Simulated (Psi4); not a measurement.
# C2H3O2 (SMILES CO[C]=O): UCAM-B3LYP/6-311+G(d,p)

What is the vertical ionisation energy of C2H3O2 at UCAM-B3LYP/6-311+G**? 

The calculation is run with Psi4 1.11.

2 further runs of the same task are left out: 2 set aside as unsound or not needed.

### Step 1. The system as given

C2H3O2 has 7 atoms, charge 0, and is taken as a doublet. SMILES: `CO[C]=O`. The shape is that of a PBE0-D4/def2-TZVP optimisation.

Bond lengths: C1–O2 1.448 Å, O2–C3 1.306 Å, C3–O4 1.183 Å, C1–H5 1.090 Å, C1–H6 1.086 Å, C1–H7 1.090 Å. Angles: C1–O2–C3 115.6°, O2–C3–O4 131.1°, O2–C1–H5 109.7°, O2–C1–H6 105.6°, O2–C1–H7 109.7°, H5–C1–H6 110.9°, H5–C1–H7 109.9°, H6–C1–H7 110.9°.

### Step 2. Energy and forces at UCAM-B3LYP/6-311+G(d,p)

Contents of c2h3o2.xyz:

```xyz
7
C2H3O2
C     -0.137400     0.706100    -0.167700
O     -0.791500    -0.444000     0.420600
C     -0.072000    -1.531900     0.481200
O      1.037700    -1.750200     0.135800
H      0.148900     0.480100    -1.194600
H     -0.870400     1.507400    -0.136900
H      0.745900     0.964400     0.416000
```

Contents of run.py:

```python
import numpy as np
from ase.calculators.psi4 import Psi4
from ase.io import read

mol = read('c2h3o2.xyz')
calc = Psi4(atoms=mol, method='cam-b3lyp', basis='6-311+G**', memory='1600MB', num_threads=1, charge=0, multiplicity=2, label='c2h3o2', reference='uks')
calc.psi4.set_options({'puream': True, 'e_convergence': 1e-09, 'd_convergence': 1e-08, 'scf_type': 'pk', 'dft_radial_points': 99, 'dft_spherical_points': 590, 'maxiter': 200})
mol.calc = calc

forces = mol.get_forces()
print(f'energy: {mol.get_potential_energy():.6f} eV')
print('forces / eV A^-1')
print(np.round(forces, 5))
```

The run is started by

```sh
$ python run.py
```

c2h3o2.dat:

```text
[...]
  Running in c1 symmetry.
[...]
  Nuclear repulsion =  114.259280625607232
[...]
  Multiplicity = 2
[...]
  Nalpha       = 16
  Nbeta        = 15
[...]
    Number of basis functions: 106
[...]
   @UKS iter   1:  -228.19266451742436   -5.03088e-01   6.60043e-03 DIIS/ADIIS
[...]
   @UKS iter  14:  -228.37818600850539   -3.69482e-12   4.70583e-09 DIIS
[...]
   @S^2 Observed:                7.534793252E-01
[...]
    Orbital Energies [Eh]
    ---------------------
    Alpha Occupied:
       1A    -19.280875     2A    -19.240929     3A    -10.393027
       4A    -10.324041     5A     -1.235214     6A     -1.156714
       7A     -0.843907     8A     -0.674213     9A     -0.594141
      10A     -0.588650    11A     -0.587048    12A     -0.500303
      13A     -0.496451    14A     -0.446043    15A     -0.410227
      16A     -0.305757
    Alpha Virtual:
      17A      0.027505    18A      0.040692    19A      0.055341
      20A      0.066397    21A      0.068539    22A      0.088886
      23A      0.101333    24A      0.111296    25A      0.147933
[...]
  @UKS Final Energy:  -228.37818600850539
   => Energetics <=
    Nuclear Repulsion Energy =            114.2592806256072322
    One-Electron Energy =                -537.0074466062690135
    Two-Electron Energy =                 215.6581380445373668
    DFT Exchange-Correlation Energy =     -21.2881580723809734
    Empirical Dispersion Energy =           0.0000000000000000
    VV10 Nonlocal Energy =                  0.0000000000000000
    Total Energy =                       -228.3781860085053950
[...]
 Multipole Moments:
 ------------------------------------------------------------------------------------
     Multipole            Electronic (a.u.)      Nuclear  (a.u.)        Total (a.u.)
 ------------------------------------------------------------------------------------
 L = 1.  Multiply by 2.5417464519 to convert [e a0] to [Debye]
 Dipole X            :         -0.1614480           -0.0452693           -0.2067174
 Dipole Y            :         -3.7067127            4.7666800            1.0599673
 Dipole Z            :          1.1746742           -1.4169348           -0.2422605
 Magnitude           :                                                    1.1067759
[...]
  -Total Gradient:
     Atom            X                  Y                   Z
    ------   -----------------  -----------------  -----------------
       1       -0.000880202170    -0.003643704264     0.001391375214
       2        0.000172151207     0.000161953030    -0.000106566054
       3        0.000642335627     0.004104268492    -0.001477013047
       4       -0.000229785773    -0.001052850458     0.000404446935
       5        0.000253118147    -0.000067037501    -0.000333639266
       6       -0.000393272868     0.000434182168     0.000020141710
       7        0.000424820138     0.000066911024     0.000104144199
[...]
```

The script printed:

```text
energy: -6214.486979 eV
forces / eV A^-1
[[ 0.04526  0.18737 -0.07155]
 [-0.00885 -0.00833  0.00548]
 [-0.03303 -0.21105  0.07595]
 [ 0.01182  0.05414 -0.0208 ]
 [-0.01302  0.00345  0.01716]
 [ 0.02022 -0.02233 -0.00104]
 [-0.02185 -0.00344 -0.00536]]
```

It took 62 s on 1 thread of Intel Xeon Platinum 8488C (Sapphire Rapids), shared host; peak memory 0.78 GiB.

### Step 3. The singlet cation: the energy at CAM-B3LYP/6-311+G(d,p)

Contents of c2h3o2.json:

```json
{
 "schema_name": "qcschema_input",
 "schema_version": 1,
 "molecule": {
  "schema_name": "qcschema_molecule",
  "schema_version": 2,
  "symbols": ["C", "O", "C", "O", "H", "H", "H"],
  "geometry": [-0.25964837, 1.33433562, -0.31690707, -1.49571823, -0.8390384, 0.79481881, -0.13606028, -2.89487145, 0.90933621, 1.9609688, -3.30739866, 0.25662481, 0.28138022, 0.90725751, -2.25746683, -1.64481762, 2.84857316, -0.25870351, 1.40954672, 1.82245187, 0.78612607],
  "molecular_charge": 1,
  "molecular_multiplicity": 1,
  "fix_symmetry": "c1",
  "fix_com": true,
  "fix_orientation": true
 },
 "driver": "energy",
 "model": {
  "method": "cam-b3lyp",
  "basis": "6-311+G**"
 },
 "keywords": {
  "puream": true,
  "e_convergence": 1e-09,
  "d_convergence": 1e-08,
  "scf_type": "pk",
  "dft_radial_points": 99,
  "dft_spherical_points": 590
 }
}
```

The run is started by

```sh
$ psi4 --qcschema c2h3o2.json -n 1 --memory 1600MB
```

stdout:

```text
[...]
  Running in c1 symmetry.
[...]
  Nuclear repulsion =  114.259280650244136
[...]
  Multiplicity = 1
[...]
  Nalpha       = 15
  Nbeta        = 15
[...]
    Number of basis functions: 106
[...]
   @RKS iter   1:  -227.81021220861390   -1.20636e-01   6.67168e-03 ADIIS/DIIS
[...]
   @RKS iter  13:  -228.01906388134353   -1.67404e-11   8.85915e-09 DIIS
[...]
    Orbital Energies [Eh]
    ---------------------
    Doubly Occupied:
       1A    -19.610718     2A    -19.585622     3A    -10.771618
       4A    -10.550394     5A     -1.549026     6A     -1.470013
       7A     -1.096405     8A     -0.934469     9A     -0.893310
      10A     -0.874335    11A     -0.864971    12A     -0.772035
      13A     -0.756957    14A     -0.701337    15A     -0.677166
[...]
  @RKS Final Energy:  -228.01906388134353
   => Energetics <=
    Nuclear Repulsion Energy =            114.2592806502441363
    One-Electron Energy =                -527.9258637257937608
    Two-Electron Energy =                 206.6743599210165598
    DFT Exchange-Correlation Energy =     -21.0268407268104767
    Empirical Dispersion Energy =           0.0000000000000000
    VV10 Nonlocal Energy =                  0.0000000000000000
    Total Energy =                       -228.0190638813435271
[...]
 Multipole Moments:
 ------------------------------------------------------------------------------------
     Multipole            Electronic (a.u.)      Nuclear  (a.u.)        Total (a.u.)
 ------------------------------------------------------------------------------------
 L = 1.  Multiply by 2.5417464519 to convert [e a0] to [Debye]
 Dipole X            :         -1.4672842            1.3938620           -0.0734223
 Dipole Y            :         35.8668372          -36.9564289           -1.0895917
 Dipole Z            :         -9.8929283           10.2360795            0.3431513
 Magnitude           :                                                    1.1447068
[...]
```

The result, in JSON:

```text
{
 "driver": "energy",
 "model": {
  "method": "cam-b3lyp",
  "basis": "6-311+G**"
 },
 "success": true,
 "return_result": -228.01906388134353,
 "properties": {
  "calcinfo_nbasis": 106,
  "calcinfo_nmo": 106,
  "calcinfo_nalpha": 15,
  "calcinfo_nbeta": 15,
  "calcinfo_natom": 7,
  "nuclear_repulsion_energy": 114.25928065024414,
  "return_energy": -228.01906388134353,
  "scf_one_electron_energy": -527.9258637257938,
  "scf_two_electron_energy": 206.67435992101656,
  "scf_xc_energy": -21.026840726810477,
  "scf_dipole_moment": [-0.07342225356613707, -1.0895916768572818, 0.34315126466819024],
  "scf_total_energy": -228.01906388134353,
  "scf_iterations": 13
 }
}
```

Wall time 32 s (1 thread of Intel Xeon Platinum 8488C (Sapphire Rapids), shared host); peak memory 0.76 GiB.

### Step 4. Summary of results

At UCAM-B3LYP/6-311+G**:

| quantity | value |
| --- | --- |
| doublet C2H3O2: total energy | -228.37819 Eh |
| doublet C2H3O2: dipole moment | 2.81 D |
| doublet C2H3O2: HOMO energy (highest over α and β) | -8.32 eV |
| doublet C2H3O2: LUMO energy (lowest over α and β) | -1.36 eV |
| doublet C2H3O2: ⟨S²⟩ | 0.753 |
| doublet C2H3O2: largest force on an atom | 0.227 eV/Å |
| singlet cation: total energy | -228.01906 Eh |
| singlet cation: HOMO energy | -18.43 eV |
| singlet cation: LUMO energy | -11.15 eV |
| singlet cation: HOMO–LUMO gap | 7.27 eV |
| vertical ionisation energy (to the singlet cation) | 9.772 eV |

What this shows: The vertical ionisation energy comes to 9.77 eV (225 kcal/mol). Only the singlet of the ionised species was computed; a triplet could lie lower.
